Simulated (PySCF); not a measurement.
PySCF input:

```python
from pyscf import gto, scf, dft

mol = gto.M(
    atom='''
    C    -0.01831353   -0.22571553    1.21152738
    N    -0.01645639    0.58055635    0.00241189
    C    -0.04281511   -0.21633908   -1.21261938
    H     0.79457957   -0.96984525    1.25371388
    H     0.06101238    0.42028397    2.08676885
    H    -0.96384423   -0.76890494    1.28362309
    H     0.79201558    1.18956731   -0.00340397
    H     0.76900106   -0.96005667   -1.27698220
    H     0.01885451    0.43641726   -2.08426242
    H    -0.98965234   -0.75902850   -1.26978846
    ''',
    basis='def2-tzvpd',
    charge=0,
    spin=0,
    verbose=4,
)

mf = dft.RKS(mol, xc='tpssh').density_fit(auxbasis='def2-universal-jkfit')
mf.grids.level = 3
mf.conv_tol = 1e-9
mf.max_cycle = 100
mf.max_memory = 1500
mf.kernel()
if not mf.converged:
    mf = mf.newton()
    mf.kernel(mf.make_rdm1())
mf.analyze()
```

Task: Predict the final energy.

Result: -135.22504 Eh (TPSSh/def2-TZVPD).
